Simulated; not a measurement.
Input for the program: R-B3LYP/def2-TZVPPD on C2H6O (SMILES COC). Files ending in .json are basis or fitting sets from the Basis Set Exchange.

Input:
```yaml
crystal:
  periodic: [false, false, false]
  atoms:
    - {symbol: C, position_ang: [0.49009760, 0.88871633, 4.34295189]}
    - {symbol: O, position_ang: [0.10387577, -0.35033620, 3.78907663]}
    - {symbol: C, position_ang: [-1.24053790, -0.67395471, 4.07008815]}
    - {symbol: H, position_ang: [0.39971938, 0.88131662, 5.43649619]}
    - {symbol: H, position_ang: [-0.12061808, 1.71018401, 3.94680576]}
    - {symbol: H, position_ang: [1.53085872, 1.05617874, 4.07119818]}
    - {symbol: H, position_ang: [-1.41279056, -0.75527303, 5.15072972]}
    - {symbol: H, position_ang: [-1.44876298, -1.63422560, 3.60140943]}
    - {symbol: H, position_ang: [-1.92582565, 0.08020122, 3.66217862]}
basis:
  gaussian:
    orbitals: def2-TZVPPD.json
hamiltonian:
  xc: {name: B3LYP}
scf: {lower_state_search: off}
```

The head of its log:

```
Functional definition: B3LYP
[...]
these checks for a lower state are left out or cut short: stability, starts, cluster_reference, orbital_swaps, neighbouring_geometries, increment
integrals: 0.08 GiB planned
886 factors; their error is unknown
mean field: 1.00 GiB planned
mean field evaluation 1: about -4213.9071 eV, gradient 5.4e1 eV
mean field evaluation 2: about -4208.3896 eV, gradient 7.5e1 eV
```

What total energy does the run end on?

-155.0974 hartree.
